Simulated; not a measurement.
`C1OCOCO1`. The species carries charge 0 and has multiplicity 1.

Z-matrix (Å, degrees):
```
C
O 1 1.398
O 1 1.406 2 110.7
H 1 1.090 2 107.8 3 117.8
H 1 1.100 2 110.3 3 -121.8
C 2 1.404 1 110.4 3 67.1
C 3 1.406 1 110.4 2 -31.9
O 6 1.404 2 110.9 1 -31.8
H 6 1.097 2 111.6 1 86.3
H 6 1.097 2 106.1 1 -153.2
H 7 1.100 3 109.9 1 90.0
H 7 1.090 3 108.0 1 -149.7
```

Question: What are the harmonic wavenumbers in cm⁻¹ at PBE0-D4/def2-TZVP (finite differences of forces, unscaled)? (Best estimate.)

Answer: Computed: 128, 304, 331, 546, 561, 764, 963, 979, 1008, 1009, 1118, 1170, 1172, 1201, 1206, 1264, 1292, 1314, 1409, 1447, 1447, 1521, 1526, 1535, 2995, 2997, 3019, 3067, 3134, 3136.

Question: Is this a minimum?

Answer: Yes, all 30 modes are real.

Question: Give the ideal-gas thermochemistry at 298.15 K and 1 bar (rigid rotor, harmonic oscillator; point group C2, symmetry number 2).

Answer: Zero-point energy 260.6 kJ/mol; H(298) − E = 276.4 kJ/mol; entropy 299.1 J/(mol·K), of which translation 165.0, rotation 101.8, vibration 32.3; G(298) − E = 187.3 kJ/mol.

Question: Rotational constants (cm⁻¹)?

Answer: 0.1851, 0.1704, 0.103.

Wall-clock times of runs on this molecule (12 atoms): PBE0-D4/def2-TZVP relaxation, 26 s; PBE0-D4/def2-TZVP vibrational analysis, 3.8 min. They ran on 4 threads (processor not recorded). The program was a development build.
